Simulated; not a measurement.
Zr (ω phase, P6/mmm, No. 191): properties by level of theory

```tsv
level (code)	lattice constant a (Å)	lattice parameter c (Å)
PBE	5.047	3.145
PBEsol	4.976	3.107
r²SCAN	5.042	3.155
HSE06	5.034	3.159
```

Caveats: hybrids on metals are sensitive to the k mesh, and HSE06 was run on a coarser one (6×6×8) than the other levels (18×18×24), so its small differences from them may partly come from the mesh. The program's density-functional and Hartree–Fock values are scalar-relativistic unless marked +SOC, with PAW data made under PBE.

Computed values are for the static lattice.

The ω phase is zirconium's high-pressure form, with three atoms per cell; here its cell was relaxed at zero pressure.

The program is a first-principles code.
